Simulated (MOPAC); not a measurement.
**PM6-ORG (COSMO ε = 1.0, solvent radius 0.5 angstrom, surface segments 32) run of C4H10OS (SMILES COC(C)CS)**

Aim: the energy change on altering one bond length of C4H10OS at PM6-ORG (COSMO ε = 1.0, solvent radius 0.5 angstrom, surface segments 32), from 2 runs. 

Program for the calculation: MOPAC 23.2.5.

3 further runs of the same task are left out: 3 set aside as unsound or not needed.

## Step 1: The structure to begin with

C4H10OS: 16 atoms, total charge 0, spin state singlet. SMILES: `COC(C)CS`. The shape comes from a force field and isn't a relaxed structure. This is one conformer, not always the lowest.

Bond lengths: C1–O2 1.430 Å, O2–C3 1.407 Å, C3–C4 1.549 Å, C3–C5 1.593 Å, C5–S6 1.770 Å, C1–H7 1.140 Å, C1–H8 1.058 Å, C1–H9 1.140 Å, C3–H10 1.067 Å, C4–H11 1.109 Å, C4–H12 1.102 Å, C4–H13 1.118 Å, C5–H14 1.091 Å, C5–H15 1.073 Å, S6–H16 1.362 Å. Some angles: C1–O2–C3 113.3°, O2–C3–C4 107.6°, O2–C3–C5 112.8°, C4–C3–C5 111.3°, C3–C5–S6 112.3°, O2–C1–H7 109.1°, O2–C1–H8 112.8°, O2–C1–H9 109.3°, O2–C3–H10 109.3°, C4–C3–H10 107.1°.

## Step 2: The charge distribution at PM6-ORG (COSMO ε = 1.0, solvent radius 0.5 angstrom, surface segments 32)

Input file job.mop:

```
pm6-org 1scf nspa=32 bonds eps=1.0 rsolv=0.5 aux(precision=6) threads=1
C4H10OS charge 0

C
O 1 r2
C 2 r3 1 a3
C 3 r4 2 a4 1 d4
C 3 r5 2 a5 1 d5
S 5 r6 3 a6 2 d6
H 1 r7 2 a7 3 d7
H 1 r8 7 a8 2 d8
H 1 r9 8 a9 7 d9
H 3 r10 2 a10 1 d10
H 4 r11 3 a11 10 d11
H 4 r12 11 a12 3 d12
H 4 r13 12 a13 11 d13
H 5 r14 3 a14 10 d14
H 5 r15 14 a15 3 d15
H 6 r16 5 a16 15 d16

r2 1.429577
r3 1.406963
a3 113.268700
r4 1.548535
a4 107.642400
d4 160.549830
r5 1.593404
a5 112.790750
d5 -76.301720
r6 1.769554
a6 112.344930
d6 -57.655810
r7 1.139727
a7 109.142080
d7 -174.443900
r8 1.057515
a8 107.664590
d8 122.718360
r9 1.139902
a9 111.798180
d9 -115.870930
r10 1.067204
a10 109.337060
d10 44.562530
r11 1.108532
a11 111.846170
d11 174.372260
r12 1.101999
a12 105.395780
d12 117.864310
r13 1.118293
a13 110.470790
d13 -116.563300
r14 1.091470
a14 106.717030
d14 59.638800
r15 1.072809
a15 109.397460
d15 113.427320
r16 1.361683
a16 98.377550
d16 -70.620080
```

Started as:

```console
$ mopac job.mop
```

job.out:

```text
MOPAC v23.2.5
PM6-ORG CALCULATION RESULTS
[...]
           Empirical Formula: C4 H10 O S  =    16 atoms
      MOLECULAR POINT GROUP   :   C1
[...]
     SCF FIELD WAS ACHIEVED
[...]
          FINAL HEAT OF FORMATION =        -47.27756 KCAL/MOL =    -197.80933 KJ/MOL
          VAN DER WAALS AREA      =        149.74 SQUARE ANGSTROMS
          DIELECTRIC ENERGY       =          0.00000 EV
          IONIZATION POTENTIAL    =          8.579002 EV
          HOMO LUMO ENERGIES (EV) =         -8.579  0.241
          NO. OF FILLED LEVELS    =         19
          MOLECULAR WEIGHT        =        106.1824         POINT GROUP:  C1
[...]
                             CARTESIAN COORDINATES
   1    C        0.000000000     0.000000000     0.000000000
   2    O        1.429577000     0.000000000     0.000000000
   3    C        1.985388880     1.292523902     0.000000000
   4    C        3.449097573     1.173975041     0.491389533
   5    C        1.909645109     1.996976251    -1.427216198
   6    S        2.719117810     1.053819652    -2.686791894
   7    H       -0.373729948    -1.071651084     0.104247377
   8    H       -0.409305852     0.397404553    -0.890436026
   9    H       -0.377236163     0.552726524     0.922801624
  10    H        1.465873718     1.900591614     0.706598919
  11    H        4.038698709     0.473772145    -0.133854100
  12    H        3.446760976     0.733272869     1.501428112
  13    H        3.973681507     2.161578996     0.496807842
[...]
              NET ATOMIC CHARGES AND DIPOLE CONTRIBUTIONS
  ATOM NO.   TYPE          CHARGE      No. of ELECS.   s-Pop       p-Pop       d-Pop
    1          C           0.167763        3.8322     0.98521     2.84703
    2          O          -0.549622        6.5496     1.91683     4.63279
    3          C           0.300070        3.6999     1.02172     2.67821
    4          C          -0.199614        4.1996     0.99641     3.20320
    5          C          -0.136896        4.1369     1.02713     3.10976
    6          S          -0.207123        6.2071     1.91450     4.19172     0.10091
    7          H           0.052856        0.9471     0.94714
    8          H           0.022104        0.9779     0.97790
    9          H           0.032031        0.9680     0.96797
   10          H           0.017195        0.9828     0.98281
   11          H           0.079050        0.9210     0.92095
   12          H           0.066986        0.9330     0.93301
[...]
 DIPOLE           X         Y         Z       TOTAL
 POINT-CHG.    -1.637     1.203     1.206     2.362
 HYBRID        -0.322    -0.290     0.319     0.538
 SUM           -1.959     0.913     1.525     2.645
[...]
 * JOB ENDED NORMALLY *
[...]
```

Wall time 0.06 s (1 thread of Arm Neoverse N1, shared host).

Atomic charges (e):

| atom | program's own |
| --- | --- |
| C1 | +0.168 |
| O2 | -0.550 |
| C3 | +0.300 |
| C4 | -0.200 |
| C5 | -0.137 |
| S6 | -0.207 |
| H7 | +0.053 |
| H8 | +0.022 |
| H9 | +0.032 |
| H10 | +0.017 |
| H11 | +0.079 |
| H12 | +0.067 |
| H13 | +0.068 |
| H14 | +0.081 |
| H15 | +0.063 |
| H16 | +0.143 |

## Step 3: The distorted shape, same level

Input file c4h10os.mop:

```
PM6-ORG EPS=1.0 1SCF BONDS NSPA=32 RSOLV=0.5 THREADS=1 AUX(PRECISION=6)
C4H10OS
COC(C)CS
C
O 1 r2
C 2 r3 1 a3
C 3 r4 2 a4 1 d4
C 3 r5 2 a5 1 d5
S 5 r6 3 a6 2 d6
H 1 r7 2 a7 3 d7
H 1 r8 7 a8 2 d8
H 1 r9 8 a9 7 d9
H 3 r10 2 a10 1 d10
H 4 r11 3 a11 10 d11
H 4 r12 11 a12 3 d12
H 4 r13 12 a13 11 d13
H 5 r14 3 a14 10 d14
H 5 r15 14 a15 3 d15
H 6 r16 5 a16 15 d16

r2 2.144000
r3 1.406963
a3 113.268700
r4 1.548535
a4 107.642400
d4 160.549820
r5 1.593404
a5 112.790750
d5 -76.301720
r6 1.769554
a6 112.344930
d6 -57.655810
r7 1.139727
a7 109.142080
d7 -174.443900
r8 1.057515
a8 107.664590
d8 122.718360
r9 1.139902
a9 111.798180
d9 -115.870930
r10 1.067204
a10 109.337060
d10 44.562520
r11 1.108532
a11 111.846170
d11 174.372260
r12 1.101999
a12 105.395780
d12 117.864310
r13 1.118293
a13 110.470790
d13 -116.563300
r14 1.091470
a14 106.717030
d14 59.638800
r15 1.072809
a15 109.397460
d15 113.427320
r16 1.361683
a16 98.377550
d16 -70.620080
```

Started as:

```console
$ mopac c4h10os.mop
```

c4h10os.out:

```text
MOPAC v23.2.5
PM6-ORG CALCULATION RESULTS
[...]
           Empirical Formula: C4 H10 O S  =    16 atoms
      MOLECULAR POINT GROUP   :   C1
[...]
     SCF FIELD WAS ACHIEVED
[...]
          FINAL HEAT OF FORMATION =         27.52861 KCAL/MOL =     115.17971 KJ/MOL
          VAN DER WAALS AREA      =        159.02 SQUARE ANGSTROMS
          DIELECTRIC ENERGY       =          0.00000 EV
          IONIZATION POTENTIAL    =          8.332914 EV
          HOMO LUMO ENERGIES (EV) =         -8.333 -1.207
          NO. OF FILLED LEVELS    =         19
          MOLECULAR WEIGHT        =        106.1824         POINT GROUP:  C1
[...]
                             CARTESIAN COORDINATES
   1    C        0.000000000     0.000000000     0.000000000
   2    O        2.144000000     0.000000000     0.000000000
   3    C        2.699811880     1.292523902     0.000000000
   4    C        4.163520495     1.173975074     0.491389776
   5    C        2.624068109     1.996976251    -1.427216198
   6    S        3.433540810     1.053819652    -2.686791894
   7    H       -0.373729948    -1.071651084     0.104247377
   8    H       -0.409305852     0.397404553    -0.890436026
   9    H       -0.377236163     0.552726524     0.922801624
  10    H        2.180296604     1.900591662     0.706598794
  11    H        4.753121731     0.473772136    -0.133853715
  12    H        4.161183735     0.733272973     1.501428385
  13    H        4.688104427     2.161579030     0.496808101
[...]
              NET ATOMIC CHARGES AND DIPOLE CONTRIBUTIONS
  ATOM NO.   TYPE          CHARGE      No. of ELECS.   s-Pop       p-Pop       d-Pop
    1          C           0.244518        3.7555     1.04560     2.70988
    2          O          -0.620219        6.6202     1.96069     4.65953
    3          C           0.306853        3.6931     1.01275     2.68040
    4          C          -0.198604        4.1986     0.99768     3.20093
    5          C          -0.137904        4.1379     1.02743     3.11048
    6          S          -0.222537        6.2225     1.91361     4.20785     0.10107
    7          H           0.053546        0.9465     0.94645
    8          H           0.038075        0.9619     0.96192
    9          H           0.051649        0.9484     0.94835
   10          H           0.007827        0.9922     0.99217
   11          H           0.076132        0.9239     0.92387
   12          H           0.063505        0.9365     0.93649
[...]
 DIPOLE           X         Y         Z       TOTAL
 POINT-CHG.    -4.024     0.893     1.428     4.362
 HYBRID        -0.191    -0.265     0.314     0.453
 SUM           -4.215     0.629     1.742     4.604
[...]
 * JOB ENDED NORMALLY *
[...]
```

Run time: 0.06 s. Hardware: 1 thread of Arm Neoverse N1, shared host.

Atomic charges (e):

| atom | program's own |
| --- | --- |
| C1 | +0.245 |
| O2 | -0.620 |
| C3 | +0.307 |
| C4 | -0.199 |
| C5 | -0.138 |
| S6 | -0.223 |
| H7 | +0.054 |
| H8 | +0.038 |
| H9 | +0.052 |
| H10 | +0.008 |
| H11 | +0.076 |
| H12 | +0.064 |
| H13 | +0.061 |
| H14 | +0.076 |
| H15 | +0.054 |
| H16 | +0.146 |

## Step 4: Outcome

Level: PM6-ORG (COSMO ε = 1.0, solvent radius 0.5 angstrom, surface segments 32).

| quantity | value |
| --- | --- |
| first shape: dipole moment | 2.64 D |
| first shape: HOMO energy | -8.58 eV |
| first shape: LUMO energy | 0.24 eV |
| first shape: HOMO–LUMO gap | 8.82 eV |
| first shape: heat of formation | -47.3 kcal/mol |
| distorted shape: dipole moment | 4.60 D |
| distorted shape: HOMO energy | -8.33 eV |
| distorted shape: LUMO energy | -1.21 eV |
| distorted shape: HOMO–LUMO gap | 7.13 eV |
| distorted shape: heat of formation | 27.5 kcal/mol |
| energy change with the C1–O2 bond stretched from 1.430 to 2.144 Å | 3.244 eV |

What this shows: One bond (distorted shape) is far stretched, which a spin-restricted single reference describes badly. With the C1–O2 bond stretched from 1.430 to 2.144 Å the energy rises by 3.24 eV (75 kcal/mol). The first shape isn't relaxed at this level, so the change isn't measured from a minimum. A restricted reference can't describe the breaking bond well at this length.
